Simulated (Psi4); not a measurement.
# HSE06/6-311+G(d,p) run of C2H2FS− (SMILES C=C(F)[S-])

Aim: the vertical ionisation energy of C2H2FS− at HSE06/6-311+G**, from 2 runs. 

The calculation is run with Psi4 1.11.

2 further runs of the same task are left out: 2 set aside as unsound or not needed.

### 1 Starting point

The species is C2H2FS− (6 atoms), meant as a singlet with charge -1. As SMILES, `C=C(F)[S-]`. Geometry: relaxed at GFN2-xTB.

Bond lengths: C1–C2 1.339 Å, C2–F3 1.399 Å, C2–S4 1.684 Å, C1–H5 1.074 Å, C1–H6 1.079 Å. Angles: C1–C2–F3 114.8°, C1–C2–S4 129.1°, F3–C2–S4 116.1°, C2–C1–H5 120.2°, C2–C1–H6 121.5°, H5–C1–H6 118.3°.

### 2 Energy and forces at HSE06/6-311+G(d,p)

input.json reads:

```json
{
  "schema_name": "qcschema_input",
  "schema_version": 1,
  "molecule": {
    "schema_name": "qcschema_molecule",
    "schema_version": 2,
    "symbols": ["C", "C", "F", "S", "H", "H"],
    "geometry": [-0.25345007, 1.4144789, 0.03348595, 0.20101017, -1.07536755, -0.00079368, 1.14791413, -2.06163451, 2.2611329, -0.2090415, -3.15648514, -2.37294799, -0.98328119, 2.34091713, -1.61838035, 0.09684846, 2.53807226, 1.69750318],
    "molecular_charge": -1,
    "molecular_multiplicity": 1,
    "fix_symmetry": "c1"
  },
  "driver": "gradient",
  "model": {
    "method": "hse06",
    "basis": "6-311+G**"
  },
  "keywords": {
    "puream": true,
    "e_convergence": 1e-09,
    "d_convergence": 1e-08,
    "scf_type": "pk",
    "dft_radial_points": 99,
    "dft_spherical_points": 590,
    "scf_properties": ["MULLIKEN_CHARGES", "QUADRUPOLE", "LOWDIN_CHARGES"]
  }
}
```

On the command line:

```
$ psi4 --qcschema input.json -n 1 --memory 1600MB
```

stdout, cut to the lines that bear on the results:

```text
[...]
  Running in c1 symmetry.
[...]
  Nuclear repulsion =  142.551973082086363
[...]
  Multiplicity = 1
[...]
  Nalpha       = 20
  Nbeta        = 20
[...]
    Number of basis functions: 108
[...]
   @RKS iter   1:  -574.82770920526184   -1.52256e-01   8.50863e-03 DIIS/ADIIS
[...]
   @RKS iter  13:  -575.24430169340667   -6.78710e-11   5.04348e-09 DIIS
[...]
    Orbital Energies [Eh]
    ---------------------
    Doubly Occupied:
       1A    -88.757008     2A    -24.567441     3A    -10.122089
       4A    -10.006079     5A     -7.735822     6A     -5.672516
       7A     -5.666024     8A     -5.664782     9A     -1.035642
      10A     -0.606771    11A     -0.496614    12A     -0.385327
      13A     -0.297359    14A     -0.271508    15A     -0.270302
      16A     -0.212135    17A     -0.156393    18A     -0.107051
      19A     -0.023219    20A     -0.003663
[...]
  @RKS Final Energy:  -575.24430169340667
   => Energetics <=
    Nuclear Repulsion Energy =            142.5519730820863629
    One-Electron Energy =               -1085.1990717653791307
    Two-Electron Energy =                 404.0980058729080611
    DFT Exchange-Correlation Energy =     -36.6952088830219623
    Empirical Dispersion Energy =           0.0000000000000000
    VV10 Nonlocal Energy =                  0.0000000000000000
    Total Energy =                       -575.2443016934066691
[...]
 Multipole Moments:
 ------------------------------------------------------------------------------------
     Multipole            Electronic (a.u.)      Nuclear  (a.u.)        Total (a.u.)
 ------------------------------------------------------------------------------------
 L = 1.  Multiply by 2.5417464519 to convert [e a0] to [Debye]
 Dipole X            :          1.2112436           -1.1052769            0.1059668
 Dipole Y            :         -3.6420316            4.2687690            0.6267374
 Dipole Z            :          1.5715194           -0.9090479            0.6624715
 Magnitude           :                                                    0.9180943
 L = 2.  Multiply by 1.3450342976 to convert [e a0^2] to [Debye ang]
 Quadrupole XX       :        -41.1398360           13.3356789          -27.8041571
 Quadrupole XY       :          7.0002151           -7.1478099           -0.1475948
[...]
  Mulliken Charges: (a.u.)
   Center  Symbol    Alpha    Beta     Spin     Total
       1     C     3.21909  3.21909  0.00000 -0.43818
       2     C     3.00829  3.00829  0.00000 -0.01658
       3     F     4.56075  4.56075  0.00000 -0.12149
       4     S     8.32540  8.32540  0.00000 -0.65080
       5     H     0.43654  0.43654  0.00000  0.12692
       6     H     0.44993  0.44993  0.00000  0.10013
   Total alpha = 20.00000, Total beta = 20.00000, Total charge = -1.00000
  Lowdin Charges: (a.u.)
   Center  Symbol    Alpha    Beta     Spin     Total
[...]
  -Total Gradient:
     Atom            X                  Y                   Z
    ------   -----------------  -----------------  -----------------
       1       -0.000570996333    -0.009275190650    -0.006836481123
       2       -0.000470690159     0.002055877164    -0.000260918833
       3        0.000737958105    -0.001966742342     0.001089095563
       4        0.000001359862     0.012048043633     0.006703653695
       5        0.001659197972    -0.000880304591     0.004422297593
       6       -0.001347235595    -0.001969979264    -0.005082693894
[...]
```

The result, in JSON:

```text
{
 "driver": "gradient",
 "model": {
  "method": "hse06",
  "basis": "6-311+G**"
 },
 "success": true,
 "return_result": [-0.0005709963330710888, -0.009275190649859044, -0.006836481122569514, -0.00047069015858764406, 0.0020558771637153167, -0.00026091883282429625, 0.0007379581051396994, -0.001966742341980729, 0.0010890955628697352, 1.3598621467665606e-06, 0.012048043633198308, 0.006703653694851486, 0.0016591979720423228, -0.0008803045909785423, 0.004422297592966834, -0.0013472355952643782, -0.001969979264280844, -0.005082693894400692],
 "properties": {
  "calcinfo_nbasis": 108,
  "calcinfo_nmo": 108,
  "calcinfo_nalpha": 20,
  "calcinfo_nbeta": 20,
  "calcinfo_natom": 6,
  "nuclear_repulsion_energy": 142.55197308208636,
  "return_energy": -575.2443016934067,
  "return_gradient": [-0.0005709963330710888, -0.009275190649859044, -0.006836481122569514, -0.00047069015858764406, 0.0020558771637153167, -0.00026091883282429625, 0.0007379581051396994, -0.001966742341980729, 0.0010890955628697352, 1.3598621467665606e-06, 0.012048043633198308, 0.006703653694851486, 0.0016591979720423228, -0.0008803045909785423, 0.004422297592966834, -0.0013472355952643782, -0.001969979264280844, -0.005082693894400692],
  "scf_one_electron_energy": -1085.1990717653791,
  "scf_two_electron_energy": 404.09800587290806,
  "scf_xc_energy": -36.69520888302196,
  "scf_dipole_moment": [0.10596677007926725, 0.626737390721785, 0.6624715167748045],
  "scf_total_energy": -575.2443016934067,
  "scf_total_gradient": [-0.0005709963330710888, -0.009275190649859044, -0.006836481122569514, -0.00047069015858764406, 0.0020558771637153167, -0.00026091883282429625, 0.0007379581051396994, -0.001966742341980729, 0.0010890955628697352, 1.3598621467665606e-06, 0.012048043633198308, 0.006703653694851486, 0.0016591979720423228, -0.0008803045909785423, 0.004422297592966834, -0.0013472355952643782, -0.001969979264280844, -0.005082693894400692],
  "scf_iterations": 13
 }
}
```

It took 74 s on 1 thread of Intel Xeon Platinum 8259CL at 2.50GHz (Skylake/Cascade Lake), shared host; peak memory 0.72 GiB.

### 3 Doublet neutral C2H2FS at the same level

c2h2fs.json reads:

```json
{
 "schema_name": "qcschema_input",
 "schema_version": 1,
 "molecule": {
  "schema_name": "qcschema_molecule",
  "schema_version": 2,
  "symbols": ["C", "C", "F", "S", "H", "H"],
  "geometry": [-0.25345007, 1.4144789, 0.03348595, 0.20101017, -1.07536755, -0.00079368, 1.14791413, -2.06163451, 2.2611329, -0.2090415, -3.15648514, -2.37294799, -0.98328119, 2.34091713, -1.61838035, 0.09684846, 2.53807226, 1.69750318],
  "molecular_charge": 0,
  "molecular_multiplicity": 2,
  "fix_symmetry": "c1",
  "fix_com": true,
  "fix_orientation": true
 },
 "driver": "gradient",
 "model": {
  "method": "hse06",
  "basis": "6-311+G**"
 },
 "keywords": {
  "reference": "uks",
  "puream": true,
  "e_convergence": 1e-09,
  "d_convergence": 1e-08,
  "scf_type": "pk",
  "dft_radial_points": 99,
  "dft_spherical_points": 590,
  "maxiter": 200
 }
}
```

On the command line:

```
$ psi4 --qcschema c2h2fs.json -n 1 --memory 1600MB
```

stdout, cut to the lines that bear on the results:

```text
[...]
  Running in c1 symmetry.
[...]
  Nuclear repulsion =  142.551973082086363
[...]
  Multiplicity = 2
[...]
  Nalpha       = 20
  Nbeta        = 19
[...]
    Number of basis functions: 108
[...]
   @UKS iter   1:  -574.74871576775104   -7.32629e-02   8.10168e-03 DIIS/ADIIS
[...]
   @UKS iter  19:  -575.15398220744055    0.00000e+00   8.98711e-09 DIIS
[...]
   @S^2 Observed:                7.817770294E-01
[...]
  @UKS Final Energy:  -575.15398220744055
   => Energetics <=
    Nuclear Repulsion Energy =            142.5519730820863629
    One-Electron Energy =               -1075.8847927109932243
    Two-Electron Energy =                 394.6570392341093907
    DFT Exchange-Correlation Energy =     -36.4782018126430856
    Empirical Dispersion Energy =           0.0000000000000000
    VV10 Nonlocal Energy =                  0.0000000000000000
    Total Energy =                       -575.1539822074406629
[...]
 Multipole Moments:
 ------------------------------------------------------------------------------------
     Multipole            Electronic (a.u.)      Nuclear  (a.u.)        Total (a.u.)
 ------------------------------------------------------------------------------------
 L = 1.  Multiply by 2.5417464519 to convert [e a0] to [Debye]
 Dipole X            :         -6.0160530            5.7854910           -0.2305619
 Dipole Y            :         63.1132931          -62.1448153            0.9684778
 Dipole Z            :         17.1953592          -17.3416953           -0.1463361
 Magnitude           :                                                    1.0062416
[...]
  -Total Gradient:
     Atom            X                  Y                   Z
    ------   -----------------  -----------------  -----------------
       1        0.004283714264    -0.019800329967     0.001722122052
       2       -0.013629562720     0.039675756449    -0.018407401630
       3        0.008975598841    -0.010188877564     0.020967323882
       4       -0.000211879881    -0.008219185826    -0.005188856587
       5        0.001875315348    -0.001077666275     0.004957945966
       6       -0.001283133393    -0.000385490082    -0.004018969436
[...]
```

The result, in JSON:

```text
{
 "driver": "gradient",
 "model": {
  "method": "hse06",
  "basis": "6-311+G**"
 },
 "success": true,
 "return_result": [0.004283714263631933, -0.019800329967194455, 0.001722122051825644, -0.013629562720462262, 0.03967575644926223, -0.018407401629918482, 0.008975598840586657, -0.010188877563979293, 0.02096732388211378, -0.0002118798811461299, -0.008219185826006836, -0.0051888565874264325, 0.001875315348221912, -0.0010776662751593585, 0.004957945966401034, -0.0012831333925704125, -0.00038549008232968696, -0.00401896943606736],
 "properties": {
  "calcinfo_nbasis": 108,
  "calcinfo_nmo": 108,
  "calcinfo_nalpha": 20,
  "calcinfo_nbeta": 19,
  "calcinfo_natom": 6,
  "nuclear_repulsion_energy": 142.55197308208636,
  "return_energy": -575.1539822074405,
  "return_gradient": [0.004283714263631933, -0.019800329967194455, 0.001722122051825644, -0.013629562720462262, 0.03967575644926223, -0.018407401629918482, 0.008975598840586657, -0.010188877563979293, 0.02096732388211378, -0.0002118798811461299, -0.008219185826006836, -0.0051888565874264325, 0.001875315348221912, -0.0010776662751593585, 0.004957945966401034, -0.0012831333925704125, -0.00038549008232968696, -0.00401896943606736],
  "scf_one_electron_energy": -1075.8847927109932,
  "scf_two_electron_energy": 394.6570392341094,
  "scf_xc_energy": -36.478201812643086,
  "scf_dipole_moment": [-0.23056194699862242, 0.9684777582437647, -0.1463360576918049],
  "scf_total_energy": -575.1539822074405,
  "scf_total_gradient": [0.004283714263631933, -0.019800329967194455, 0.001722122051825644, -0.013629562720462262, 0.03967575644926223, -0.018407401629918482, 0.008975598840586657, -0.010188877563979293, 0.02096732388211378, -0.0002118798811461299, -0.008219185826006836, -0.0051888565874264325, 0.001875315348221912, -0.0010776662751593585, 0.004957945966401034, -0.0012831333925704125, -0.00038549008232968696, -0.00401896943606736],
  "scf_iterations": 19
 }
}
```

Wall time 2.1 min (1 thread of Intel Xeon Platinum 8259CL at 2.50GHz (Skylake/Cascade Lake), shared host); peak memory 0.72 GiB.

### 4 Summary of results

Level: HSE06/6-311+G**.

| quantity | value |
| --- | --- |
| singlet C2H2FS−: total energy | -575.24430 Eh |
| singlet C2H2FS−: HOMO energy | -0.10 eV |
| singlet C2H2FS−: LUMO energy | 3.78 eV |
| singlet C2H2FS−: HOMO–LUMO gap (to an unbound level, set by the basis) | 3.88 eV |
| singlet C2H2FS−: largest force on an atom | 0.709 eV/Å |
| doublet neutral C2H2FS: total energy | -575.15398 Eh |
| doublet neutral C2H2FS: dipole moment | 2.56 D |
| doublet neutral C2H2FS: HOMO energy (highest over α and β) | -7.01 eV |
| doublet neutral C2H2FS: LUMO energy (lowest over α and β) | -4.84 eV |
| doublet neutral C2H2FS: ⟨S²⟩ | 0.782 |
| doublet neutral C2H2FS: largest force on an atom | 2.356 eV/Å |
| vertical detachment energy (to the doublet neutral) | 2.458 eV |

**Reading.** The vertical ionisation energy comes to 2.46 eV (237 kJ/mol). The largest force (singlet C2H2FS−) is 0.71 eV/Å: the shape isn't a stationary point for this species at this level. The negative HOMO energy of the first species, 0.10 eV, lies 2.36 eV below that difference. Mulliken charges (singlet C2H2FS−) run from -0.65 on S4 to +0.13 on H5; in a basis this large or diffuse they mean little.
